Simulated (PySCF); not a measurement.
Match each property card to its molecule.

Structures:
1. `C1[SiH2]C[SiH]1C` (C3H10Si2)
2. `N#N` (N2)
3. `[K][Br]` (KBr)

Card P (geometry PBE0-D3(BJ)/def2-SVP):
* Rotational constant B (linear): 59.895 GHz
* Static isotropic polarisability (CAM-B3LYP/def2-SVPD): 11.0 au
* Lowest triplet excitation (Tamm–Dancoff) (TDA CAM-B3LYP/def2-SVPD): 7.51 eV
* Vertical ionisation energy (ΔSCF CAM-B3LYP/def2-SVPD): 16.06 eV
* Point group: D∞h

Card Q (geometry PBE0-D3(BJ)/def2-SVP):
* Rotational constant B (linear): 2.405 GHz
* Static isotropic polarisability (CAM-B3LYP/def2-SVPD): 44.8 au
* Lowest singlet excitation (TDDFT CAM-B3LYP/def2-SVPD): 3.84 eV (323 nm, f = 0.034 summed over 2 states within 0.01 eV)
* Isotropic shieldings of nuclei other than C and H, by class (GIAO HF/pcSseg-2): 1242 (1 K), 2927 (1 Br) ppm
* Dipole moment (CAM-B3LYP/def2-SVPD): 10.88 D
* HOMO energy (CAM-B3LYP/def2-SVPD): -7.08 eV

Card R (geometry PBE0-D3(BJ)/def2-SVP):
- Rotational constants A, B, C: 5.469, 2.171, 1.895 GHz
- Static isotropic polarisability (CAM-B3LYP/def2-SVPD): 87.3 au
- 13C chemical shifts (computed TMS as zero) by class (GIAO KT2/pcSseg-2): 1.6 (1 C), -3.3 (2 C) ppm
- Vertical ionisation energy (ΔSCF CAM-B3LYP/def2-SVPD): 9.46 eV
- Core binding energies (ΔSCF SCAN, pcX-2 on the ionised atom, pcseg-1 elsewhere, spin-free X2C, 2p3/2 from a spin–orbit splitting computed afterwards within the 2p shell): Si2p3/2 106.2, Si2p3/2 106.3, C1s 289.3 (×2), C1s 290.1, Si1s 1846.0, Si1s 1846.1 eV
- Point group: Cs
- Isotropic shieldings of nuclei other than C and H, by class (GIAO KT2/pcSseg-2): 349 (1 Si), 384 (1 Si) ppm

Species are written as SMILES; each is one conformer at its optimised geometry, gas phase, non-relativistic unless stated; the electronic structure was computed with PySCF and density fitting. NMR classes are plain means over equivalent atoms (diastereotopic ones count apart unless rotation or inversion swaps them), as if these changed places fast.

**Question.** Which card belongs to which structure?

**Answer.** P = 2, Q = 3, R = 1. What ties each card to its structure:
- 1 (card R), C3H10Si2, monoisotopic mass 102.0 u, 5 heavy atoms: 3 C in 2 classes; core lines of C and Si; point group Cs; the least shielded carbon (1.6 ppm) is an Si-methyl carbon; an asymmetric top with C = 1.895 GHz, the lowest such constant on the cards; polarisability 87.3 au for 56 electrons, the largest shown.
- 2 (card P), N2, monoisotopic mass 28.0 u, 2 heavy atoms: point group D∞h; a linear rotor with B = 59.895 GHz, the highest such constant on the cards; polarisability 11.0 au for 14 electrons, the smallest shown.
- 3 (card Q), KBr, monoisotopic mass 117.9 u, 2 heavy atoms: a linear rotor with B = 2.405 GHz; polarisability 44.8 au for 54 electrons; dipole 10.88 D.

Time and hardware: 9 timed runs behind this (inputs of 2 to 15 atoms) took 1.4 to 79 s of wall time each (median 13 s), on one thread of Arm Neoverse V1 (where recorded). Among them: HF/pcSseg-2 NMR shielding (2 atoms), 5.8 s; PBE0-D3(BJ)/def2-SVP geometry optimisation (3 runs, 2 to 15 atoms), 1.4 to 31 s each; TDDFT CAM-B3LYP/def2-SVPD (3 runs, 2 to 15 atoms), 1.8 to 79 s each; KT2/pcSseg-2 NMR shielding (15 atoms), 71 s. Each time covers all that its run computed. Some hosts were shared, so the times are rough.
